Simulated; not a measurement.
in.yaml

```yaml
crystal:
  periodic: [false, false, false]
  atoms:
    - {symbol: Ge, position_ang: [0.082126, 0.010454, 1.175941]}
    - {symbol: Ge, position_ang: [-0.082748, -0.028695, -1.217067]}
    - {symbol: H, position_ang: [-0.006127, 1.192519, 2.149921]}
    - {symbol: H, position_ang: [0.076981, -1.337291, 2.084944]}
    - {symbol: H, position_ang: [-0.026077, 1.459340, -1.271015]}
basis:
  gaussian: {orbitals: cc-pVDZ}
magnetization: {spin_polarized: true, initial_magnetization: 1}
hamiltonian: {xc: {name: B3LYP}}
```

```sh
$ dft run in.yaml --threads 1 --pin off --events-out ev --progress --plain --max-ram 2393MiB
```

The program prints:

```
784 factors; integrals over basis functions are off by at most 1.3e-3 eV
mean field evaluation 1: about -113084.0645 eV, gradient 7.3e0 eV
mean field evaluation 2: about -113084.3699 eV, gradient 3.7e0 eV
mean field evaluation 4: about -113084.4765 eV, gradient 4.6e-1 eV
mean field evaluation 8: about -113084.4919 eV, gradient 4.2e-2 eV
mean field evaluation 16: about -113084.4919 eV, gradient 3.2e-4 eV
mean field -113084.49194387 eV, -4155.7784275156 hartree, gradient 4.4e-5 eV, S^2 0.753447; 2 other end points of the search recorded, 0 dependent functions left out
reference -113084.49217149 eV, -4155.7784358805 hartree; 34, 33 occupied and 35, 36 virtual orbitals, 784 factors
Total energy: -113084.49217149 eV, -4155.7784358805 hartree
```

Ran on 1 thread of Arm Neoverse V2, shared host: 4.9 s wall, 0.2 GiB peak host memory.
